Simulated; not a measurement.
Input (CCSD(T)/6-31G):

Input:
```yaml
crystal:
  periodic: [false, false, false]
  atoms:
    - {symbol: P, position_ang: [-0.00000000, -0.00000000, -0.99121818]}
    - {symbol: P, position_ang: [0.00000000, 0.00000000, 0.99121818]}
basis:
  gaussian:
    orbitals: 6-31G
total_charge: -1
magnetization: {spin_polarized: true, initial_magnetization: 1}
correlation: {method: ccsd_t, electrons: outside_noble_gas}
```

Output:

```
Functional definition: HF
integrals: 0.00 GiB planned
282 factors; integrals over basis functions are off by at most 1.2e-4 eV
mean field: 0.06 GiB planned
mean field evaluation 1: about -18540.6403 eV, gradient 6.6e0 eV
mean field evaluation 2: about -18540.6462 eV, gradient 6.6e0 eV
mean field evaluation 4: about -18541.1039 eV, gradient 5.0e-1 eV
mean field evaluation 8: about -18541.1084 eV, gradient 2.6e-2 eV
mean field evaluation 16: about -18541.1084 eV, gradient 2.7e-5 eV
mean field evaluation 32: about -18541.1028 eV, gradient 8.9e-2 eV
mean field evaluation 64: about -18541.1084 eV, gradient 5.5e-5 eV
mean field evaluation 96: about -18541.2464 eV, gradient 1.1e-3 eV
mean field evaluation 128: about -18539.1023 eV, gradient 5.8e0 eV
mean field evaluation 160: about -18539.2615 eV, gradient 1.3e-3 eV
mean field evaluation 192: about -18538.9750 eV, gradient 5.6e0 eV
mean field evaluation 224: about -18538.1587 eV, gradient 3.8e-4 eV
mean field evaluation 256: about -18538.1812 eV, gradient 2.6e-4 eV
mean field evaluation 288: about -18537.8641 eV, gradient 2.0e-3 eV
mean field evaluation 320: about -18538.1567 eV, gradient 5.0e-2 eV
mean field evaluation 352: about -18537.8249 eV, gradient 2.0e0 eV
mean field evaluation 384: about -18539.2615 eV, gradient 9.5e-4 eV
mean field -18541.24644962 eV, -681.3782393154 hartree, gradient 1.4e-6 eV, S^2 1.152331; 11 other end points of the search recorded, 0 dependent functions left out
determinant -18541.24644962 eV, -681.3782393154 hartree, with singles and doubles -18544.42670016 eV, -681.4951113670 hartree
determinant -18539.26153666 eV, -681.3052951095 hartree, with singles and doubles -18541.66764843 eV, -681.3937180862 hartree
determinant -18538.18116503 eV, -681.2655921843 hartree, with singles and doubles -18540.93333489 eV, -681.3667325614 hartree
determinant -18538.15869422 eV, -681.2647663971 hartree, with singles and doubles -18540.98242099 eV, -681.3685364421 hartree
determinant -18538.15760676 eV, -681.2647264338 hartree, with singles and doubles -18541.00836222 eV, -681.3694897646 hartree
determinant -18537.86413715 eV, -681.2539416245 hartree, with singles and doubles -18540.40249135 eV, -681.3472244208 hartree
determinant -18541.10835737 eV, -681.3731645187 hartree, with singles and doubles -18544.42240360 eV, -681.4949534714 hartree
determinant -18541.24644962 eV, -681.3782393154 hartree, with singles and doubles -18544.43065027 eV, -681.4952565308 hartree
determinant -18541.10835737 eV, -681.3731645187 hartree, with singles and doubles -18544.42245534 eV, -681.4949553726 hartree
10 core orbitals not correlated
reference -18541.10835737 eV, -681.3731645187 hartree; 6, 5 occupied and 10, 11 virtual orbitals, 282 factors
second order -3.09349461 eV of doubles, -0.00000000 eV of singles
coupled cluster: 0.05 GiB planned
cycle   1  -3.31409692 eV  change    1.0e-6 eV  update   1.0e-6
coupled cluster: 0.05 GiB planned
perturbative correction -0.09978787 eV, -0.0036671364 hartree
Total energy: -18544.52224216 eV, -681.4986224706 hartree
```
